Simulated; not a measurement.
We consider hcp Co, described by PBEsol (plane waves, PAW).

A relaxed, unreconstructed slab of the (0001) face has 8 atoms, two equal faces of 5.225 Å² each and an energy of -40742.2956 eV. A bulk cell of 2 atoms with the same orientation and in-plane k mesh has -10185.9884 eV. Energies are extrapolated to zero smearing.

Settings: plane-wave cutoff 500 eV, 30×30×1 k mesh (along the axes of the cell as run), Fermi–Dirac smearing 0.1 eV, spin-polarised with parallel moments, scalar-relativistic PAW data made under PBE.

Worked out: γ = (E_slab − N E_bulk per atom)/2A = [-40742.2956 − 8 × (-10185.9884/2)]/(2 × 5.225) = 0.1587 eV/Å². With 16.022 J/m² per eV/Å² this is 2.54 J/m², or 0.83 eV per surface cell and face.
